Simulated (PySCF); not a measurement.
An unknown is described by computed data only.

Elements present: C, H, N and O. Monoisotopic mass: 71.0371 u.

| Item | Value |
| --- | --- |
| NMR, other nuclei | isotropic shieldings of nuclei other than C and H, by class: -47 (1 N), 320 (1 O) ppm [GIAO PBE0/pcSseg-2] |
| UV, strongest line | among the 10 lowest singlet transitions: S3 at 7.68 eV (161 nm, f = 0.037) [TDDFT CAM-B3LYP/aug-cc-pVTZ] |
| Triplet | lowest triplet excitation (Tamm–Dancoff): 6.31 eV [TDA CAM-B3LYP/aug-cc-pVTZ] |
| Polarisability | 45.9 au [CAM-B3LYP/aug-cc-pVTZ] |
| 13C NMR | chemical shifts (computed TMS as zero) by class: 124.4 (1 C), 61.3 (1 C), 60.9 (1 C) ppm [GIAO PBE0/pcSseg-2] |
| Rotational structure | rotational constants A, B, C: 12.125, 3.434, 2.893 GHz [PBE0-D3(BJ)/def2-TZVP] |
| 1H NMR | chemical shifts (computed TMS as zero) by class: 4.08 (2 H), 3.47 (3 H) ppm [GIAO PBE0/pcSseg-2] |
| Dipole | 3.28 D [CAM-B3LYP/aug-cc-pVTZ] |

Electronic properties: PySCF, gas phase, density fitting. Levels stand in brackets. Isolated species at its PBE0-D3(BJ)/def2-TZVP geometry (one conformer only). Each NMR value is the plain mean over a class of atoms that symmetry, rotation or inversion makes alike.

Task: Which formula fits the mass and the elements?

Result: C3H5NO (calculated 71.0371). No other formula that holds each of these elements comes within 0.0003 u with a fitting electron parity and a possible valence count.

Task: Give a SMILES that accounts for the data.

Result: Numbering: `[CH3:1][O:2][CH2:3][C:4]#[N:5]`. Its formula, C3H5NO, gives 2 degrees of unsaturation: 0 rings and 2 π bonds in the structure found. 3 carbons fall into 3 classes; from least to most shielded: nitrile carbon [C4] (124.4 ppm), methoxy carbon [C1] (61.3 ppm), sp3 carbon bound to oxygen [C3] (60.9 ppm). Hydrogen classes from least to most shielded: 2 H on an sp3 carbon bound to oxygen, C3 (4.08 ppm, a mean of values up to 0.6 ppm apart in this geometry), 3 H on a methoxy carbon, C1 (3.47 ppm, a mean of values up to 0.9 ppm apart in this geometry). The other shieldings belong to: -47 ppm, nitrile nitrogen [N5]; 320 ppm, ether oxygen [O2]. The optimised geometry has point group C1 and is an asymmetric top. Structure: `COCC#N` (methoxyacetonitrile). Computed isomers that give other values at the same levels: `C=CC(N)=O` (rotational constant A: 10.821 GHz; this holds for the one conformer computed); `C[C@H](O)C#N` (rotational constant A: 8.649 GHz; this holds for the one conformer computed). The assignments are read from this structure; whether some other isomer fits the data as well wasn't checked.

The values belong to the conformer `[CH3:1][O:2][CH2:3][C:4]#[N:5]`: C1–O2–C3–C4 -66°.

Wall times with 10 atoms in the input: PBE0/pcSseg-2 NMR shielding, 20 s; TDDFT CAM-B3LYP/aug-cc-pVTZ, 44 s; PBE0-D3(BJ)/def2-TZVP geometry optimisation (3 runs), 58 s to 3.6 min each. They ran on one thread of Arm Neoverse N1 or Intel Xeon 6975P-C. This isn't a like-for-like benchmark. The hosts were shared with other jobs, which can slow a run.
